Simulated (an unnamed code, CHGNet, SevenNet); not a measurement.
**HgS (P3₂21, No. 154): properties by level of theory**

| level (code) | lattice parameter a (Å) | c axis length (Å) |
|---|---|---|
| CHGNet 0.3.0 (CHGNet) | ? | 9.918 |
| SevenNet-0 (SevenNet) | 4.394 | 9.778 |
| SevenNet-l3i5 (SevenNet) | ? | 9.768 |
| LDA (unnamed code) | ? | 9.284 |
| PBE (unnamed code) | 4.464 | 9.761 |
| PBE-D4 (unnamed code) | 4.165 | 9.508 |

### Question
What belongs in the gaps?

### Answer

- CHGNet 0.3.0 (CHGNet), lattice parameter a (Å): 4.498
- SevenNet-l3i5 (SevenNet), lattice parameter a (Å): 4.415
- LDA (unnamed code), lattice parameter a (Å): 4.036

Caveats: PBE's cell is over a tenth larger in volume than the published one of cinnabar, since PBE lacks the dispersion that helps to hold the Hg–S chains together; adding D4 shrinks a far more than c as a fraction of its length, though by similar amounts in Å. The three learned potentials, trained on PBE data, also give a large cell. The unnamed code's density-functional and Hartree–Fock values are scalar-relativistic unless marked +SOC, with PAW data made under PBE.

Computed values are for the static lattice.
